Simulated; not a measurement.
Input file:

```yaml
crystal:
  periodic: [false, false, false]
  atoms:
    - {symbol: Ta, position_ang: [0.084376, 0.005225, 0.144598]}
    - {symbol: Cl, position_ang: [-0.080498, 0.013599, -2.155109]}
    - {symbol: H, position_ang: [-0.003878, -0.018825, 2.010511]}
basis:
  gaussian: {orbitals: def2-SVP}
magnetization: {spin_polarized: true, initial_magnetization: 3}
hamiltonian: {xc: {name: PBE}}
correlation: {method: rpa, electrons: outside_noble_gas}
```

```sh
$ dft run in.yaml --threads 1 --pin off --events-out ev --progress --plain --max-ram 2393MiB
```

Output:

```
528 factors; integrals over basis functions are off by at most 1.1e-3 eV
mean field evaluation 1: about -14077.0103 eV, gradient 1.3e1 eV
mean field evaluation 2: about -14077.0084 eV, gradient 1.3e1 eV
mean field evaluation 4: about -14079.6171 eV, gradient 6.0e0 eV
mean field evaluation 8: about -14079.8506 eV, gradient 2.0e-1 eV
mean field evaluation 16: about -14079.8502 eV, gradient 2.5e-3 eV
mean field evaluation 32: about -14079.1794 eV, gradient 2.3e-1 eV
mean field evaluation 64: about -14079.8502 eV, gradient 1.4e-2 eV
mean field evaluation 96: about -14079.8431 eV, gradient 2.3e-1 eV
mean field evaluation 128: about -14079.7768 eV, gradient 6.6e-1 eV
mean field evaluation 160: about -14079.8414 eV, gradient 2.2e-1 eV
mean field evaluation 192: about -14078.2977 eV, gradient 1.1e1 eV
mean field evaluation 224: about -14079.8465 eV, gradient 5.1e-1 eV
mean field -14079.85017694 eV, -517.4249503372 hartree, gradient 3.7e-6 eV, S^2 3.761250; 15 other end points of the search recorded, 0 dependent functions left out
9 core orbitals not correlated: weight in the atoms' cores, before any rotation towards them, 0.998 or more for the frozen orbitals, at most 0.001 for the correlated occupied ones
reference -14048.89156359 eV, -516.2872422813 hartree; 8, 5 occupied and 38, 41 virtual orbitals, 528 factors
Total energy: -14059.30400306 eV, -516.6698923741 hartree
```

Ran on 1 thread of Intel Xeon 6975P-C, shared host: 13 s wall, 0.17 GiB peak host memory.
